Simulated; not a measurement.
The lattice constants in a series of structures.

Cell A: NbRu (CsCl type, Pm-3m), 2 atoms in the cell; this is a cell from a database of computed structures that this text hasn't matched to a measured one; spin state with PBE: run without spin, k-point mesh 16×16×16 on the run's own vectors.
```yaml
crystal:
  lattice:
    - [3.17490, 0.00000, 0.00000]
    - [0.00000, 3.17490, 0.00000]
    - [0.00000, 0.00000, 3.17490]
  atoms:
    - { symbol: Nb, position: [0.00000, 0.00000, 0.00000] }
    - { symbol: Ru, position: [0.50000, 0.50000, 0.50000] }
```

Cell B: NbRu (P4/mmm), 2 atoms in the cell; this is a cell from a database of computed structures that this text hasn't matched to a measured one; spin state with PBE: run without spin, k-point mesh 16×16×14 on the run's own vectors.
```xyz
2
Lattice="3.0593 0.0000 0.0000 0.0000 3.0593 0.0000 0.0000 0.0000 3.4180" Properties=species:S:1:pos:R:3 pbc="T T T"
Nb     0.0000     0.0000     0.0000
Ru     1.5297     1.5297     1.7090
```

Plane-wave PAW calculations with the program, its PAW set soft_1. Each column's cells are at rest at that level. The structures are the rest points that the relaxations reached, not proven lowest. The meshes named are those of the closing points. Distinct lengths of the conventional cell; for sheets those of the run's cell.

Values (Å):

```json
[
 {"system": "A", "PBE": "3.175", "r2SCAN (own geometry)": "3.161"},
 {"system": "B", "PBE": "3.059, 3.418", "r2SCAN (own geometry)": "3.052, 3.392"}
]
```

With PBE the first length of A exceeds that of B by 0.116 Å. With r2SCAN (own geometry) the first length of A exceeds that of B by 0.109 Å.
